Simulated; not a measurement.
Job for the program: U-SVWN5/def2-TZVPP on CCl, 2S+1 = 2, a spin state set in the input, which need not be the lowest, a point of a bond scan (R = 1.651 Å).

Input:
```yaml
crystal:
  periodic: [false, false, false]
  atoms:
    - {symbol: C, position_ang: [0.00000000, 0.00000000, 0.00000000]}
    - {symbol: Cl, position_ang: [0.00000000, 0.00000000, 1.65131200]}
basis:
  gaussian:
    orbitals: def2-TZVPP
    pivot_positions_ang: [[0.00000000, 0.00000000, 0.00000000], [0.00000000, 0.00000000, 1.65131200]]
hamiltonian:
  xc: {name: SVWN5}
magnetization: {spin_polarized: true, initial_magnetization: 1}
output: {forces: true, orbitals: {seedname: ./end}}
```

Program output:

```
WARN dft: RAYON_NUM_THREADS=1 ignored (pool sized by the plan → 1); use --threads N
Functional definition: SVWN5
integrals: 0.01 GiB planned
474 factors; their error is unknown
mean field: 0.15 GiB planned
mean field evaluation 1: about -13500.9887 eV, gradient 3.0e1 eV
mean field evaluation 2: about -13484.4028 eV, gradient 5.9e1 eV
mean field evaluation 4: about -13505.4246 eV, gradient 4.1e0 eV
mean field evaluation 8: about -13505.5082 eV, gradient 9.6e-2 eV
mean field evaluation 16: about -13505.4972 eV, gradient 3.6e-4 eV
mean field evaluation 32: about -13505.4970 eV, gradient 1.3e-1 eV
mean field -13505.49716551 eV, -496.3178664778 hartree, gradient 2.4e-5 eV, S^2 0.753276; 1 other end points of the search recorded, 0 dependent functions left out
the calculation of the forces begins
reference -13505.49718926 eV, -496.3178673507 hartree; 12, 11 occupied and 61, 62 virtual orbitals, 474 factors
Total energy: -13505.49718926 eV, -496.3178673507 hartree
Atom 0 at     0.000000     0.000000     0.000000 Å, force     0.000000    -0.000000     0.416796 eV/Å
Atom 1 at     0.000000     0.000000     1.651312 Å, force    -0.000000     0.000000    -0.416796 eV/Å
Dipole moment:     0.000000    -0.000000     0.363750 e Å
```

The run converged.

Cost: about 1.2 core-seconds (a rough figure).
